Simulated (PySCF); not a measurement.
# C5H5F: core binding energies at several levels of theory

How much do the core binding energies of C5H5F (`C#CC1(F)CC1`) depend on the level of theory, and what does each level cost?

The runs use PySCF 2.14.0, with density-fitted response routines of our own; the level of theory stands in each step. All values are computed, except where a source is named. Atoms count from 0, in the outputs and in this text.

**1. Starting geometry**

11 atoms, charge 0, multiplicity 1; geometry from: PBE0-D3(BJ)/def2-SVP.

Bonds of the start (Å): C0–C1 1.21, C1–C2 1.44, C2–F3 1.36, C2–C4 1.50, C4–C5 1.50, C5–C2 1.50, C0–H6 1.07, C4–H7 1.09, C4–H8 1.09, C5–H9 1.09, C5–H10 1.09.

**2. Core holes by ΔSCF: SCAN, X2C**

What the job is given:

```
{"job": {"kind": "xps"}, "charge": 0, "multiplicity": 1}
C      2.248882    -0.555481     1.171368
C      1.318385    -0.181728     0.492675
C      0.198319     0.252747    -0.302853
F      0.559670     0.883625    -1.455320
C     -1.055273    -0.565704    -0.374494
C     -1.057368     0.753259     0.344549
H      3.077286    -0.886126     1.770776
H     -1.523720    -0.605673    -1.360995
H     -1.098281    -1.489924     0.205804
H     -1.102465     0.767218     1.435667
H     -1.527095     1.602208    -0.158173
```

Level: delta-SCF UKS SCAN, pcX-2 on the ionised atom, pcseg-1 elsewhere, spin-free X2C.

Run with:

```bash
$ OMP_NUM_THREADS=1 python probes_run.py task.json out
```

The driver reads the jobs from task.json and runs them one after another.

Log:

```text
ground state, core basis on atom 0 (C), 140 functions
  cycle   1  E = -293.19242397  |g| = 5.71e-01
  cycle   2  E = -293.15176294  |g| = 7.49e-01
  cycle   3  E = -293.25877263  |g| = 1.38e-01
  cycle   4  E = -293.26180358  |g| = 6.67e-02
  cycle   5  E = -293.26270203  |g| = 3.36e-02
  cycle   6  E = -293.26297468  |g| = 4.85e-03
  cycle   7  E = -293.26297854  |g| = 2.21e-03
  cycle   8  E = -293.26297958  |g| = 3.06e-04
  E(ground) = -293.26951643 Eh
hole in C 1s of atom 0
  cycle   1  E = -282.00893815  |g| = 1.50e+00
  cycle   2  E = -279.62825084  |g| = 2.43e+00
  cycle   3  E = -282.34176545  |g| = 6.55e-01
  cycle   4  E = -282.50462673  |g| = 4.08e-01
  cycle   5  E = -282.55465857  |g| = 2.58e-01
  cycle   6  E = -282.58488138  |g| = 4.11e-02
  cycle   7  E = -282.58592869  |g| = 1.95e-02
  cycle   8  E = -282.58620992  |g| = 1.31e-02
  cycle   9  E = -282.58643995  |g| = 6.68e-03
  cycle  10  E = -282.58658481  |g| = 2.93e-03
  cycle  11  E = -282.58660152  |g| = 1.82e-03
  cycle  12  E = -282.58660430  |g| = 9.19e-04
  cycle  13  E = -282.58660470  |g| = 1.87e-04
  E(ion) = -282.59220601 Eh   <S^2> = 0.8404   hole on atom = 1.000   binding energy = 290.544 eV
ground state, core basis on atom 1 (C), 140 functions
  cycle   1  E = -293.26371601  |g| = 6.44e-02
  cycle   2  E = -293.26201718  |g| = 8.65e-02
  cycle   3  E = -293.26330181  |g| = 5.09e-02
  cycle   4  E = -293.26396454  |g| = 9.39e-03
  cycle   5  E = -293.26398588  |g| = 1.19e-03
  cycle   6  E = -293.26398511  |g| = 3.44e-04
  E(ground) = -293.27085888 Eh
hole in C 1s of atom 1
  cycle   1  E = -282.00375058  |g| = 1.51e+00
  cycle   2  E = -280.93860026  |g| = 2.04e+00
  cycle   3  E = -282.29253754  |g| = 7.93e-01
  cycle   4  E = -282.48760232  |g| = 3.77e-01
  cycle   5  E = -282.55167014  |g| = 1.70e-01
  cycle   6  E = -282.56941193  |g| = 3.40e-02
  cycle   7  E = -282.57013092  |g| = 1.88e-02
  cycle   8  E = -282.57046323  |g| = 1.12e-02
  cycle   9  E = -282.57070087  |g| = 7.36e-03
  cycle  10  E = -282.57088328  |g| = 4.62e-03
  cycle  11  E = -282.57092526  |g| = 2.35e-03
  cycle  12  E = -282.57093172  |g| = 9.05e-04
  cycle  13  E = -282.57093439  |g| = 4.65e-04
  E(ion) = -282.57650160 Eh   <S^2> = 0.8575   hole on atom = 1.000   binding energy = 291.008 eV
ground state, core basis on atom 2 (C), 140 functions
  cycle   1  E = -293.26626950  |g| = 6.17e-02
  cycle   2  E = -293.26541770  |g| = 6.32e-02
  cycle   3  E = -293.26555879  |g| = 5.75e-02
  cycle   4  E = -293.26641231  |g| = 1.04e-02
  cycle   5  E = -293.26643353  |g| = 1.48e-03
  cycle   6  E = -293.26643549  |g| = 3.86e-04
  E(ground) = -293.27187674 Eh
hole in C 1s of atom 2
  cycle   1  E = -281.90610264  |g| = 1.52e+00
  cycle   2  E = -279.97637151  |g| = 2.50e+00
  cycle   3  E = -282.22691157  |g| = 6.90e-01
  cycle   4  E = -282.29894043  |g| = 5.64e-01
  cycle   5  E = -282.45439703  |g| = 1.72e-01
  cycle   6  E = -282.46737556  |g| = 8.40e-02
  cycle   7  E = -282.46989238  |g| = 1.94e-02
  cycle   8  E = -282.47005544  |g| = 6.12e-03
  cycle   9  E = -282.47008785  |g| = 3.40e-03
  cycle  10  E = -282.47010327  |g| = 2.06e-03
  cycle  11  E = -282.47011221  |g| = 1.15e-03
  cycle  12  E = -282.47011930  |g| = 8.39e-04
  cycle  13  E = -282.47012354  |g| = 6.13e-04
  cycle  14  E = -282.47012740  |g| = 3.68e-04
  E(ion) = -282.47586667 Eh   <S^2> = 0.7777   hole on atom = 1.000   binding energy = 293.774 eV
ground state, core basis on atom 3 (F), 140 functions
  cycle   1  E = -293.30395729  |g| = 1.17e-01
  cycle   2  E = -293.30353309  |g| = 6.51e-02
  cycle   3  E = -293.30349547  |g| = 6.72e-02
  cycle   4  E = -293.30413411  |g| = 9.05e-03
  cycle   5  E = -293.30415726  |g| = 1.74e-03
  cycle   6  E = -293.30415784  |g| = 3.32e-04
  E(ground) = -293.31244853 Eh
hole in F 1s of atom 3
  cycle   1  E = -266.95032362  |g| = 2.58e+00
  cycle   2  E = -266.29602901  |g| = 2.40e+00
  cycle   3  E = -267.40092680  |g| = 9.20e-01
  cycle   4  E = -267.56939070  |g| = 7.05e-01
  cycle   5  E = -267.81932519  |g| = 2.31e-01
  cycle   6  E = -267.84707886  |g| = 5.94e-02
  cycle   7  E = -267.84867833  |g| = 1.07e-02
  cycle   8  E = -267.84873739  |g| = 4.72e-03
  cycle   9  E = -267.84875194  |g| = 1.64e-03
  cycle  10  E = -267.84875392  |g| = 1.01e-03
  cycle  11  E = -267.84875561  |g| = 6.31e-04
  cycle  12  E = -267.84875733  |g| = 4.31e-04
  E(ion) = -267.86220814 Eh   <S^2> = 0.7580   hole on atom = 1.000   binding energy = 692.536 eV
ground state, core basis on atom 4 (C), 140 functions
  cycle   1  E = -293.25944908  |g| = 8.73e-02
  cycle   2  E = -293.25809827  |g| = 1.14e-01
  cycle   3  E = -293.26005827  |g| = 2.19e-02
  cycle   4  E = -293.26009825  |g| = 1.31e-02
  cycle   5  E = -293.26014027  |g| = 3.03e-03
  cycle   6  E = -293.26014322  |g| = 5.28e-04
  cycle   7  E = -293.26014328  |g| = 9.47e-05
  E(ground) = -293.26638877 Eh
hole in C 1s of atom 4
  cycle   1  E = -281.99112733  |g| = 1.51e+00
  cycle   2  E = -281.03178105  |g| = 1.99e+00
  cycle   3  E = -282.43145481  |g| = 5.25e-01
  cycle   4  E = -282.40337915  |g| = 5.44e-01
  cycle   5  E = -282.55434822  |g| = 1.20e-01
  cycle   6  E = -282.56053546  |g| = 5.14e-02
  cycle   7  E = -282.56143735  |g| = 1.39e-02
  cycle   8  E = -282.56152113  |g| = 5.08e-03
  cycle   9  E = -282.56153814  |g| = 1.88e-03
  cycle  10  E = -282.56154200  |g| = 1.18e-03
  cycle  11  E = -282.56154446  |g| = 5.67e-04
  cycle  12  E = -282.56154499  |g| = 3.51e-04
  E(ion) = -282.56699462 Eh   <S^2> = 0.7708   hole on atom = 1.000   binding energy = 291.145 eV
```

It took 33 s on 1 thread of Arm Neoverse V1, shared host; peak memory 0.47 GiB.

Binding energies by hole, beside the orbital energy of the ground state; the difference holds orbital relaxation and, for a density functional, its self-interaction error:

| hole | stands for | environment | ΔSCF (eV) | −ε (eV) | ⟨S²⟩ |
| --- | --- | --- | --- | --- | --- |
| C1s on C0 | C0 | terminal alkyne carbon | 290.54 | 273.9 | 0.840 |
| C1s on C1 | C1 | alkyne carbon | 291.01 (doubtful) | 274.0 | 0.857 |
| C1s on C2 | C2 | three-membered-ring carbon bearing a halogen | 293.77 | 276.8 | 0.778 |
| F1s on F3 | F3 | fluorine on an sp3 carbon | 692.54 | 666.7 | 0.758 |
| C1s on C4 | C4, C5 | three-membered-ring carbon | 291.15 | 274.3 | 0.771 |

Each hole run stands for the others of its class of like atoms.

Doubtful: the ion did not converge, its hole moved, or its ⟨S²⟩ is well above 0.75.

**3. X-ray photoelectron lines: B3LYP, X2C**

Same as in step 2 but for these lines:

```diff
@@ -1,2 +1,2 @@
-{"job": {"kind": "xps"}, "charge": 0, "multiplicity": 1}
+{"job": {"kind": "xps", "xc": "B3LYP"}, "charge": 0, "multiplicity": 1}
 C      2.248882    -0.555481     1.171368
```

Level: delta-SCF UKS B3LYP, pcX-2 on the ionised atom, pcseg-1 elsewhere, spin-free X2C.

Log:

```text
ground state, core basis on atom 0 (C), 140 functions
  cycle   1  E = -293.33332521  |g| = 5.47e-01
  cycle   2  E = -293.29366564  |g| = 7.36e-01
  cycle   3  E = -293.38982740  |g| = 1.45e-01
  cycle   4  E = -293.39405585  |g| = 6.45e-02
  cycle   5  E = -293.39499851  |g| = 1.99e-02
  cycle   6  E = -293.39508156  |g| = 3.35e-03
  cycle   7  E = -293.39508455  |g| = 1.26e-03
  cycle   8  E = -293.39508470  |g| = 9.83e-05
  E(ground) = -293.39520302 Eh
hole in C 1s of atom 0
  cycle   1  E = -282.14297075  |g| = 1.51e+00
  cycle   2  E = -280.96924952  |g| = 2.04e+00
  cycle   3  E = -282.56702623  |g| = 5.29e-01
  cycle   4  E = -282.67367491  |g| = 2.66e-01
  cycle   5  E = -282.70717636  |g| = 7.48e-02
  cycle   6  E = -282.70941326  |g| = 3.54e-02
  cycle   7  E = -282.70993982  |g| = 4.76e-03
  cycle   8  E = -282.70999393  |g| = 3.64e-03
  cycle   9  E = -282.71001545  |g| = 2.81e-03
  cycle  10  E = -282.71002991  |g| = 5.74e-04
  cycle  11  E = -282.71003029  |g| = 2.05e-04
  E(ion) = -282.71017727 Eh   <S^2> = 0.7816   hole on atom = 1.000   binding energy = 290.754 eV
ground state, core basis on atom 1 (C), 140 functions
  cycle   1  E = -293.39592622  |g| = 4.62e-02
  cycle   2  E = -293.39545887  |g| = 4.88e-02
  cycle   3  E = -293.39578256  |g| = 3.24e-02
  cycle   4  E = -293.39604008  |g| = 4.22e-03
  cycle   5  E = -293.39604373  |g| = 4.05e-04
  E(ground) = -293.39611972 Eh
hole in C 1s of atom 1
  cycle   1  E = -282.13927419  |g| = 1.52e+00
  cycle   2  E = -281.23199620  |g| = 1.98e+00
  cycle   3  E = -282.47955734  |g| = 7.02e-01
  cycle   4  E = -282.64432142  |g| = 3.04e-01
  cycle   5  E = -282.69098146  |g| = 8.28e-02
  cycle   6  E = -282.69472295  |g| = 1.58e-02
  cycle   7  E = -282.69490312  |g| = 6.06e-03
  cycle   8  E = -282.69496096  |g| = 3.80e-03
  cycle   9  E = -282.69499949  |g| = 2.19e-03
  cycle  10  E = -282.69501397  |g| = 9.75e-04
  cycle  11  E = -282.69501491  |g| = 3.68e-04
  E(ion) = -282.69510363 Eh   <S^2> = 0.7842   hole on atom = 1.000   binding energy = 291.189 eV
ground state, core basis on atom 2 (C), 140 functions
  cycle   1  E = -293.39697813  |g| = 4.87e-02
  cycle   2  E = -293.39684357  |g| = 3.93e-02
  cycle   3  E = -293.39706795  |g| = 1.80e-02
  cycle   4  E = -293.39711471  |g| = 6.69e-03
  cycle   5  E = -293.39712458  |g| = 1.35e-03
  cycle   6  E = -293.39712677  |g| = 1.34e-04
  E(ground) = -293.39723828 Eh
hole in C 1s of atom 2
  cycle   1  E = -282.04116861  |g| = 1.53e+00
  cycle   2  E = -280.76679954  |g| = 2.24e+00
  cycle   3  E = -282.46088106  |g| = 5.33e-01
  cycle   4  E = -282.49139465  |g| = 4.52e-01
  cycle   5  E = -282.59549741  |g| = 8.69e-02
  cycle   6  E = -282.59903679  |g| = 1.95e-02
  cycle   7  E = -282.59922992  |g| = 6.21e-03
  cycle   8  E = -282.59924405  |g| = 2.27e-03
  cycle   9  E = -282.59924721  |g| = 7.68e-04
  cycle  10  E = -282.59924779  |g| = 4.98e-04
  E(ion) = -282.59931073 Eh   <S^2> = 0.7611   hole on atom = 1.000   binding energy = 293.827 eV
ground state, core basis on atom 3 (F), 140 functions
  cycle   1  E = -293.44166996  |g| = 8.59e-02
  cycle   2  E = -293.44132075  |g| = 6.40e-02
  cycle   3  E = -293.44169660  |g| = 3.83e-02
  cycle   4  E = -293.44189565  |g| = 6.49e-03
  cycle   5  E = -293.44190640  |g| = 9.88e-04
  cycle   6  E = -293.44190586  |g| = 2.52e-04
  E(ground) = -293.44225174 Eh
hole in F 1s of atom 3
  cycle   1  E = -267.09797468  |g| = 2.60e+00
  cycle   2  E = -266.75490957  |g| = 2.29e+00
  cycle   3  E = -267.78238409  |g| = 6.78e-01
  cycle   4  E = -267.82287785  |g| = 5.85e-01
  cycle   5  E = -267.99286030  |g| = 1.39e-01
  cycle   6  E = -268.00227433  |g| = 3.50e-02
  cycle   7  E = -268.00280565  |g| = 5.72e-03
  cycle   8  E = -268.00282378  |g| = 1.36e-03
  cycle   9  E = -268.00282499  |g| = 4.57e-04
  E(ion) = -268.00319614 Eh   <S^2> = 0.7551   hole on atom = 1.000   binding energy = 692.232 eV
ground state, core basis on atom 4 (C), 140 functions
  cycle   1  E = -293.39188499  |g| = 6.07e-02
  cycle   2  E = -293.39140495  |g| = 7.04e-02
  cycle   3  E = -293.39218492  |g| = 1.43e-02
  cycle   4  E = -293.39220064  |g| = 9.02e-03
  cycle   5  E = -293.39222250  |g| = 6.51e-04
  cycle   6  E = -293.39222322  |g| = 1.97e-04
  E(ground) = -293.39227139 Eh
hole in C 1s of atom 4
  cycle   1  E = -282.12709935  |g| = 1.52e+00
  cycle   2  E = -281.41398390  |g| = 1.88e+00
  cycle   3  E = -282.62310795  |g| = 3.84e-01
  cycle   4  E = -282.62211353  |g| = 3.70e-01
  cycle   5  E = -282.68648573  |g| = 7.28e-02
  cycle   6  E = -282.68881860  |g| = 2.66e-02
  cycle   7  E = -282.68906770  |g| = 5.52e-03
  cycle   8  E = -282.68908335  |g| = 1.60e-03
  cycle   9  E = -282.68908549  |g| = 6.92e-04
  cycle  10  E = -282.68908649  |g| = 3.78e-04
  E(ion) = -282.68905743 Eh   <S^2> = 0.7608   hole on atom = 1.000   binding energy = 291.249 eV
```

It took 32 s on 1 thread of Arm Neoverse V1, shared host; peak memory 0.54 GiB.

Binding energies by hole, beside the orbital energy of the ground state; the difference holds orbital relaxation and, for a density functional, its self-interaction error:

| hole | stands for | environment | ΔSCF (eV) | −ε (eV) | ⟨S²⟩ |
| --- | --- | --- | --- | --- | --- |
| C1s on C0 | C0 | terminal alkyne carbon | 290.75 | 277.3 | 0.782 |
| C1s on C1 | C1 | alkyne carbon | 291.19 | 277.4 | 0.784 |
| C1s on C2 | C2 | three-membered-ring carbon bearing a halogen | 293.83 | 280.1 | 0.761 |
| F1s on F3 | F3 | fluorine on an sp3 carbon | 692.23 | 672.2 | 0.755 |
| C1s on C4 | C4, C5 | three-membered-ring carbon | 291.25 | 277.6 | 0.761 |

Each hole run stands for the others of its class of like atoms.

**4. Core-electron binding energies: PBE0, X2C**

Same as in step 3 but for these lines:

```diff
@@ -1,2 +1,2 @@
-{"job": {"kind": "xps", "xc": "B3LYP"}, "charge": 0, "multiplicity": 1}
+{"job": {"kind": "xps", "xc": "PBE0"}, "charge": 0, "multiplicity": 1}
 C      2.248882    -0.555481     1.171368
```

Method: delta-SCF UKS PBE0, pcX-2 on the ionised atom, pcseg-1 elsewhere, spin-free X2C.

Log:

```text
ground state, core basis on atom 0 (C), 140 functions
  cycle   1  E = -293.00244705  |g| = 5.12e-01
  cycle   2  E = -292.97865592  |g| = 6.47e-01
  cycle   3  E = -293.05238949  |g| = 1.27e-01
  cycle   4  E = -293.05554976  |g| = 5.85e-02
  cycle   5  E = -293.05633677  |g| = 1.67e-02
  cycle   6  E = -293.05639644  |g| = 2.97e-03
  cycle   7  E = -293.05639793  |g| = 9.97e-04
  cycle   8  E = -293.05639821  |g| = 8.75e-05
  E(ground) = -293.05649627 Eh
hole in C 1s of atom 0
  cycle   1  E = -281.82402820  |g| = 1.51e+00
  cycle   2  E = -280.93701045  |g| = 1.87e+00
  cycle   3  E = -282.25310940  |g| = 5.30e-01
  cycle   4  E = -282.35970090  |g| = 2.52e-01
  cycle   5  E = -282.38838623  |g| = 7.77e-02
  cycle   6  E = -282.39116311  |g| = 2.61e-02
  cycle   7  E = -282.39152296  |g| = 5.79e-03
  cycle   8  E = -282.39163840  |g| = 3.45e-03
  cycle   9  E = -282.39169674  |g| = 2.18e-03
  cycle  10  E = -282.39170192  |g| = 6.19e-04
  cycle  11  E = -282.39170200  |g| = 2.41e-04
  E(ion) = -282.39182539 Eh   <S^2> = 0.7978   hole on atom = 1.000   binding energy = 290.200 eV
ground state, core basis on atom 1 (C), 140 functions
  cycle   1  E = -293.05787994  |g| = 6.23e-02
  cycle   2  E = -293.05735681  |g| = 5.18e-02
  cycle   3  E = -293.05751361  |g| = 4.51e-02
  cycle   4  E = -293.05801835  |g| = 1.86e-03
  cycle   5  E = -293.05801916  |g| = 1.59e-04
  E(ground) = -293.05807348 Eh
hole in C 1s of atom 1
  cycle   1  E = -281.82037280  |g| = 1.52e+00
  cycle   2  E = -281.07202044  |g| = 1.86e+00
  cycle   3  E = -282.18235541  |g| = 6.66e-01
  cycle   4  E = -282.33833044  |g| = 2.64e-01
  cycle   5  E = -282.37350161  |g| = 6.76e-02
  cycle   6  E = -282.37602802  |g| = 1.37e-02
  cycle   7  E = -282.37623991  |g| = 6.53e-03
  cycle   8  E = -282.37635812  |g| = 4.58e-03
  cycle   9  E = -282.37644096  |g| = 2.43e-03
  cycle  10  E = -282.37645959  |g| = 5.13e-04
  cycle  11  E = -282.37646028  |g| = 2.79e-04
  E(ion) = -282.37652550 Eh   <S^2> = 0.8043   hole on atom = 1.000   binding energy = 290.660 eV
ground state, core basis on atom 2 (C), 140 functions
  cycle   1  E = -293.06011608  |g| = 6.34e-02
  cycle   2  E = -293.06005120  |g| = 3.37e-02
  cycle   3  E = -293.06016887  |g| = 2.33e-02
  cycle   4  E = -293.06026537  |g| = 3.79e-03
  cycle   5  E = -293.06026779  |g| = 8.10e-04
  cycle   6  E = -293.06026740  |g| = 2.14e-04
  E(ground) = -293.06038823 Eh
hole in C 1s of atom 2
  cycle   1  E = -281.72396638  |g| = 1.53e+00
  cycle   2  E = -280.72089092  |g| = 2.07e+00
  cycle   3  E = -282.15730039  |g| = 5.08e-01
  cycle   4  E = -282.19967165  |g| = 3.94e-01
  cycle   5  E = -282.27782136  |g| = 6.82e-02
  cycle   6  E = -282.27996592  |g| = 1.34e-02
  cycle   7  E = -282.28006409  |g| = 3.08e-03
  cycle   8  E = -282.28007145  |g| = 2.24e-03
  cycle   9  E = -282.28007541  |g| = 9.04e-04
  cycle  10  E = -282.28007634  |g| = 4.06e-04
  E(ion) = -282.28016387 Eh   <S^2> = 0.7652   hole on atom = 1.000   binding energy = 293.345 eV
ground state, core basis on atom 3 (F), 140 functions
  cycle   1  E = -293.10372845  |g| = 1.12e-01
  cycle   2  E = -293.10345792  |g| = 5.86e-02
  cycle   3  E = -293.10357976  |g| = 5.10e-02
  cycle   4  E = -293.10395543  |g| = 8.50e-03
  cycle   5  E = -293.10397367  |g| = 9.55e-04
  cycle   6  E = -293.10397373  |g| = 2.53e-04
  E(ground) = -293.10430879 Eh
hole in F 1s of atom 3
  cycle   1  E = -266.77762816  |g| = 2.60e+00
  cycle   2  E = -266.60640479  |g| = 2.16e+00
  cycle   3  E = -267.52358753  |g| = 5.89e-01
  cycle   4  E = -267.54978032  |g| = 5.11e-01
  cycle   5  E = -267.67975524  |g| = 1.08e-01
  cycle   6  E = -267.68533931  |g| = 2.64e-02
  cycle   7  E = -267.68564208  |g| = 4.32e-03
  cycle   8  E = -267.68565241  |g| = 1.05e-03
  cycle   9  E = -267.68565356  |g| = 3.52e-04
  E(ion) = -267.68601429 Eh   <S^2> = 0.7558   hole on atom = 1.000   binding energy = 691.667 eV
ground state, core basis on atom 4 (C), 140 functions
  cycle   1  E = -293.05359044  |g| = 8.33e-02
  cycle   2  E = -293.05293461  |g| = 8.79e-02
  cycle   3  E = -293.05411803  |g| = 1.89e-02
  cycle   4  E = -293.05415989  |g| = 9.25e-03
  cycle   5  E = -293.05418104  |g| = 7.58e-04
  cycle   6  E = -293.05418099  |g| = 1.71e-04
  E(ground) = -293.05424653 Eh
hole in C 1s of atom 4
  cycle   1  E = -281.80966934  |g| = 1.52e+00
  cycle   2  E = -281.27124658  |g| = 1.74e+00
  cycle   3  E = -282.31472696  |g| = 3.54e-01
  cycle   4  E = -282.32559684  |g| = 3.05e-01
  cycle   5  E = -282.36842315  |g| = 6.13e-02
  cycle   6  E = -282.37009232  |g| = 2.15e-02
  cycle   7  E = -282.37026205  |g| = 4.58e-03
  cycle   8  E = -282.37027424  |g| = 1.65e-03
  cycle   9  E = -282.37027723  |g| = 6.86e-04
  cycle  10  E = -282.37027769  |g| = 3.54e-04
  E(ion) = -282.37029116 Eh   <S^2> = 0.7643   hole on atom = 1.000   binding energy = 290.725 eV
```

It took 32 s on 1 thread of Arm Neoverse V1, shared host; peak memory 0.52 GiB.

Binding energies by hole, beside the orbital energy of the ground state; the difference holds orbital relaxation and, for a density functional, its self-interaction error:

| hole | stands for | environment | ΔSCF (eV) | −ε (eV) | ⟨S²⟩ |
| --- | --- | --- | --- | --- | --- |
| C1s on C0 | C0 | terminal alkyne carbon | 290.20 | 278.7 | 0.798 |
| C1s on C1 | C1 | alkyne carbon | 290.66 | 278.8 | 0.804 |
| C1s on C2 | C2 | three-membered-ring carbon bearing a halogen | 293.34 | 281.5 | 0.765 |
| F1s on F3 | F3 | fluorine on an sp3 carbon | 691.67 | 674.6 | 0.756 |
| C1s on C4 | C4, C5 | three-membered-ring carbon | 290.73 | 279.0 | 0.764 |

Each hole run stands for the others of its class of like atoms.

(Part 1 of 3 ends here.)
